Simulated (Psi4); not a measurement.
# CH3OS (SMILES [O]CS): UPBE/def2-TZVP (sweep point 3), part 2 of 2

Psi4 1.11. The steps go on from the part before.

## 3. The distorted shape at the same level

File input.dat:

```
memory 1600 mb

molecule m {
  0 2
  O      1.302478     0.590785    -1.898682
  C      0.055100    -0.435820    -0.327570
  S     -0.493620     0.642700     1.183040
  H      0.529070    -1.279790     0.222880
  H     -0.942020    -0.818230    -0.644280
  H      0.103390     1.756620     0.766330
  units angstrom
  symmetry c1
}

set globals {
  basis def2-TZVP
  reference uks
  puream true
  scf_type pk
  dft_radial_points 99
  dft_spherical_points 590
  maxiter 150
}

e_tot = energy("pbe")
```

Command:

```console
$ psi4 -n 1 input.dat output.dat
```

output.dat:

```text
Psi4 1.11 release

   => Loading Basis Set <=

    Name: DEF2-TZVP
    Role: ORBITAL
    Keyword: BASIS

         ---------------------------------------------------------
                                   SCF
                              UKS Reference
                        1 Threads,   1525 MiB Core
         ---------------------------------------------------------

  ==> Geometry <==

    Molecular point group: c1
    Full point group: C1

    Geometry (in Angstrom), charge = 0, multiplicity = 2:

       Center              X                  Y                   Z               Mass
    ------------   -----------------  -----------------  -----------------  -----------------
         O            1.216747744380     0.203042253464    -1.960148000345    15.994914619570
         C           -0.030630255620    -0.823562746536    -0.389036000345    12.000000000000
         S           -0.579350255620     0.254957253464     1.121573999655    31.972071174400
         H            0.443339744380    -1.667532746536     0.161413999655     1.007825032230
         H           -1.027750255620    -1.205972746536    -0.705746000345     1.007825032230
         H            0.017659744380     1.368877253464     0.704863999655     1.007825032230

  Running in c1 symmetry.

  Rotational constants: A =      0.87305  B =      0.12084  C =      0.10830 [cm^-1]
  Rotational constants: A =  26173.43196  B =   3622.63245  C =   3246.65847 [MHz]
  Nuclear repulsion =   81.849747413078006

  Charge       = 0
  Multiplicity = 2
  Electrons    = 33
  Nalpha       = 17
  Nbeta        = 16

  ==> Algorithm <==

  SCF Algorithm Type is PK.
  DIIS enabled.
  MOM disabled.
  Fractional occupation disabled.
  Guess Type is SAD.
  Energy threshold   = 1.00e-06
  Density threshold  = 1.00e-06
  Integral threshold = 1.00e-12

  ==> Primary Basis <==

  Basis Set: DEF2-TZVP
    Blend: DEF2-TZVP
    Number of shells: 47
    Number of basis functions: 117
    Number of Cartesian functions: 132
    Spherical Harmonics?: true
    Max angular momentum: 3

  ==> DFT Potential <==

   => LibXC <=

    Version 7.1.2

   => Composite Functional: PBE <=

    PBE GGA Exchange-Correlation Functional

    Deriv               =              1
    GGA                 =           TRUE
    Meta                =          FALSE

    Exchange Hybrid     =          FALSE
    MP2 Hybrid          =          FALSE

   => Exchange Functionals <=

    1.0000     XC_GGA_X_PBE

   => Correlation Functionals <=

    1.0000     XC_GGA_C_PBE

   => LibXC Density Thresholds  <==

    XC_GGA_C_PBE:  1.00E-12
    XC_GGA_X_PBE:  1.00E-15

   => Molecular Quadrature <=

    Radial Scheme          =       TREUTLER
    Pruning Scheme         =           NONE
    Nuclear Scheme         =       TREUTLER

    Blocking Scheme        =         OCTREE
    BS radius alpha        =              1
    Pruning alpha          =              1
    Radial Points          =             99
    Spherical Points       =            590
    Total Points           =         334833
    Total Blocks           =           2441
    Max Points             =            256
    Max Functions          =            113
    Weights Tolerance      =       1.00E-15

  ==> Integral Setup <==

  Using in-core PK algorithm.
   Calculation information:
      Number of atoms:                   6
      Number of AO shells:              47
      Number of primitives:             85
      Number of atomic orbitals:       132
      Number of basis functions:       117

      Integral cutoff                 1.00e-12
      Number of threads:                 1

  Performing in-core PK
  Using 47658312 doubles for integral storage.
  We computed 560369 shell quartets total.
  Whereas there are 636756 unique shell quartets.

  ==> DiskJK: Disk-Based J/K Matrices <==

    J tasked:                  Yes
    K tasked:                   No
    wK tasked:                  No
    Memory [MiB]:             1029
    Schwarz Cutoff:          1E-12

  Cached 12.5% of DFT collocation blocks in 0.109 [GiB].

  Minimum eigenvalue in the overlap matrix is 2.0191239107E-03.
  Reciprocal condition number of the overlap matrix is 3.4410888551E-04.
    Using symmetric orthogonalization.

  ==> Pre-Iterations <==

  SCF Guess: Superposition of Atomic Densities via on-the-fly atomic UHF (no occupation information).

   -------------------------
    Irrep   Nso     Nmo
   -------------------------
     A        117     117
   -------------------------
    Total     117     117
   -------------------------

  ==> Iterations <==

                        Total Energy        Delta E     RMS |[F,P]|

   @UKS iter SAD:  -512.10327699971754   -5.12103e+02   0.00000e+00
   @UKS iter   1:  -512.36027949519416   -2.57002e-01   7.60486e-03 ADIIS/DIIS
   @UKS iter   2:  -504.05666425119472    8.30362e+00   2.14562e-02 ADIIS/DIIS
   @UKS iter   3:  -511.92950484564136   -7.87284e+00   9.30099e-03 ADIIS/DIIS
   @UKS iter   4:  -512.45289980543510   -5.23395e-01   7.01697e-03 ADIIS/DIIS
   @UKS iter   5:  -512.80682227496709   -3.53922e-01   2.11505e-03 ADIIS/DIIS
   @UKS iter   6:  -512.77984648587960    2.69758e-02   3.01836e-03 ADIIS/DIIS
   @UKS iter   7:  -512.83406304228663   -5.42166e-02   1.48386e-03 ADIIS/DIIS
   @UKS iter   8:  -512.84309473023620   -9.03169e-03   1.02188e-03 ADIIS/DIIS
   @UKS iter   9:  -512.85022199286982   -7.12726e-03   4.23678e-04 ADIIS/DIIS
   @UKS iter  10:  -512.85185531462662   -1.63332e-03   5.30852e-05 DIIS
   @UKS iter  11:  -512.85188720747635   -3.18928e-05   3.56025e-05 DIIS
   @UKS iter  12:  -512.85189942382203   -1.22163e-05   1.49623e-05 DIIS
   @UKS iter  13:  -512.85190457247461   -5.14865e-06   1.21727e-05 DIIS
   @UKS iter  14:  -512.85190848673574   -3.91426e-06   6.29597e-06 DIIS
   @UKS iter  15:  -512.85190918581930   -6.99084e-07   2.21759e-06 DIIS
   @UKS iter  16:  -512.85190922896584   -4.31465e-08   2.47095e-07 DIIS
  Energy and wave function converged.

  ==> Post-Iterations <==

   Electrons on quadrature grid:
      Nalpha   =   16.9999996563 ; deviation = -3.437e-07
      Nbeta    =   15.9999998058 ; deviation = -1.942e-07
      Ntotal   =   32.9999994621 ; deviation = -5.379e-07

   @Spin Contamination Metric:   1.490756780E-01
   @S^2 Expected:                7.500000000E-01
   @S^2 Observed:                8.990756780E-01
   @S   Expected:                5.000000000E-01
   @S   Observed:                5.000000000E-01

    Orbital Energies [Eh]
    ---------------------

    Alpha Occupied:

       1A    -88.068543     2A    -18.834012     3A    -10.003434
       4A     -7.694147     5A     -5.716639     6A     -5.713141
       7A     -5.704401     8A     -0.854351     9A     -0.713843
      10A     -0.598053    11A     -0.405717    12A     -0.383771
      13A     -0.348762    14A     -0.339712    15A     -0.322776
      16A     -0.265995    17A     -0.226249

    Alpha Virtual:

      18A     -0.185135    19A     -0.042635    20A     -0.000898
      21A      0.032008    22A      0.063060    23A      0.163301
      24A      0.169667    25A      0.185012    26A      0.199294
      27A      0.225048    28A      0.251734    29A      0.281641
      30A      0.283212    31A      0.307813    32A      0.325018
      33A      0.349611    34A      0.378762    35A      0.390789
      36A      0.408049    37A      0.437058    38A      0.467656
      39A      0.487028    40A      0.584146    41A      0.616101
      42A      0.743988    43A      0.747093    44A      0.792624
      45A      0.807827    46A      0.888042    47A      0.941216
      48A      1.154604    49A      1.286936    50A      1.311805
      51A      1.327569    52A      1.338468    53A      1.345135
      54A      1.365786    55A      1.376760    56A      1.396047
      57A      1.409495    58A      1.415416    59A      1.441167
      60A      1.456754    61A      1.469738    62A      1.540638
      63A      1.542463    64A      1.599990    65A      1.655683
      66A      1.680405    67A      1.707183    68A      1.723758
      69A      1.724667    70A      1.765839    71A      1.813206
      72A      1.915188    73A      1.965985    74A      1.998923
      75A      2.104533    76A      2.169853    77A      2.202199
      78A      2.350306    79A      2.387505    80A      2.400011
      81A      2.450396    82A      2.477345    83A      2.481518
      84A      2.586710    85A      2.646646    86A      2.777058
      87A      2.807887    88A      2.855170    89A      2.940474
      90A      2.975874    91A      3.091799    92A      3.100353
      93A      3.192898    94A      3.315725    95A      3.386782
      96A      3.387256    97A      3.570357    98A      4.038412
      99A      4.093141   100A      4.944934   101A      4.950881
     102A      4.962704   103A      4.966641   104A      4.981081
     105A      5.016728   106A      5.041277   107A      5.989915
     108A      5.992478   109A      6.011553   110A      6.075597
     111A      6.280767   112A      8.660052   113A      8.727461
     114A      9.001660   115A     18.572648   116A     21.504060
     117A     42.484519

    Beta Occupied:

       1A    -88.068660     2A    -18.801943     3A    -10.008890
       4A     -7.694260     5A     -5.716742     6A     -5.713456
       7A     -5.704453     8A     -0.769620     9A     -0.716828
      10A     -0.603928    11A     -0.408614    12A     -0.386439
      13A     -0.350219    14A     -0.296983    15A     -0.236167
      16A     -0.226753

    Beta Virtual:

      17A     -0.200193    18A     -0.177253    19A     -0.047774
      20A     -0.002489    21A      0.029621    22A      0.060063
      23A      0.160228    24A      0.168555    25A      0.190022
      26A      0.194393    27A      0.222888    28A      0.251780
      29A      0.282895    30A      0.283356    31A      0.309523
      32A      0.330387    33A      0.347724    34A      0.386538
      35A      0.386593    36A      0.414803    37A      0.442061
      38A      0.493679    39A      0.513635    40A      0.582728
      41A      0.631067    42A      0.738882    43A      0.741485
      44A      0.794598    45A      0.803096    46A      0.879533
      47A      0.932384    48A      1.146117    49A      1.285789
      50A      1.308387    51A      1.336774    52A      1.337826
      53A      1.360008    54A      1.383986    55A      1.406523
      56A      1.420118    57A      1.437332    58A      1.445838
      59A      1.448986    60A      1.467803    61A      1.480658
      62A      1.538229    63A      1.542708    64A      1.607518
      65A      1.655352    66A      1.679034    67A      1.711723
      68A      1.723207    69A      1.725897    70A      1.765445
      71A      1.825931    72A      1.908270    73A      1.963390
      74A      1.995853    75A      2.103218    76A      2.169820
      77A      2.200133    78A      2.355049    79A      2.432583
      80A      2.442378    81A      2.469251    82A      2.484348
      83A      2.544003    84A      2.581097    85A      2.685201
      86A      2.771282    87A      2.804281    88A      2.862835
      89A      2.929149    90A      2.963339    91A      3.074262
      92A      3.086501    93A      3.163481    94A      3.306033
      95A      3.366796    96A      3.368774    97A      3.558118
      98A      4.030411    99A      4.081722   100A      5.040103
     101A      5.047393   102A      5.049214   103A      5.052932
     104A      5.055433   105A      5.075432   106A      5.101075
     107A      6.096559   108A      6.120574   109A      6.124095
     110A      6.163827   111A      6.373922   112A      8.659974
     113A      8.727058   114A      9.001055   115A     18.572244
     116A     21.496358   117A     42.522755

    Final Occupation by Irrep:
              A
    DOCC [    16 ]
    SOCC [     1 ]
    NA   [    17 ]
    NB   [    16 ]

  @UKS Final Energy:  -512.85190922896584

   => Energetics <=

    Nuclear Repulsion Energy =             81.8497474130780063
    One-Electron Energy =                -868.9296455846737217
    Two-Electron Energy =                 314.4504909616920827
    DFT Exchange-Correlation Energy =     -40.2225020190622260
    Empirical Dispersion Energy =           0.0000000000000000
    VV10 Nonlocal Energy =                  0.0000000000000000
    Total Energy =                       -512.8519092289658374

  UHF NO Occupations:
  HONO-2 :   15  A 1.9994324
  HONO-1 :   16  A 1.9237943
  HONO-0 :   17  A 1.0000000
  LUNO+0 :   18  A 0.0762057
  LUNO+1 :   19  A 0.0005676
  LUNO+2 :   20  A 0.0003794
  LUNO+3 :   21  A 0.0001028

Computation Completed

Properties will be evaluated at   0.000000,   0.000000,   0.000000 [a0]

Properties computed using the SCF density matrix

 Multipole Moments:

 ------------------------------------------------------------------------------------
     Multipole            Electronic (a.u.)      Nuclear  (a.u.)        Total (a.u.)
 ------------------------------------------------------------------------------------

 L = 1.  Multiply by 2.5417464519 to convert [e a0] to [Debye]
 Dipole X            :          0.1788425           -0.5407535           -0.3619110
 Dipole Y            :          1.0330384           -1.4028394           -0.3698010
 Dipole Z            :          0.2476354            0.1706725            0.4183079
 Magnitude           :                                                    0.6653674

 ------------------------------------------------------------------------------------

	total time  =         20 seconds =       0.33 minutes

    Psi4 run time: 0:00:20.37
```

Run time: 21 s. Hardware: 1 thread of AMD EPYC 9R45 (Zen 5), shared host; peak memory 0.72 GiB.

## 4. Results

What follows sums up all 2 parts.

Level: UPBE/def2-TZVP (sweep point 3).

```
                                                         quantity          value
                                        first shape: total energy  -513.00559 Eh
                                       first shape: dipole moment         1.35 D
                  first shape: HOMO energy (highest over α and β)       -6.11 eV
                   first shape: LUMO energy (lowest over α and β)       -5.49 eV
                                                first shape: ⟨S²⟩          0.753
                                    distorted shape: total energy  -512.85191 Eh
                                   distorted shape: dipole moment         1.69 D
              distorted shape: HOMO energy (highest over α and β)       -6.16 eV
               distorted shape: LUMO energy (lowest over α and β)       -5.45 eV
                                            distorted shape: ⟨S²⟩          0.899
energy change with the O1–C2 bond stretched from 1.252 to 2.254 Å       4.182 eV
```

**Reading.** With the O1–C2 bond stretched from 1.252 to 2.254 Å the energy rises by 4.18 eV (96 kcal/mol). The first shape isn't relaxed at this level, so the change isn't measured from a minimum. ⟨S²⟩ (distorted shape) is 0.90 where a pure doublet has 0.75: the reference is spin-contaminated.
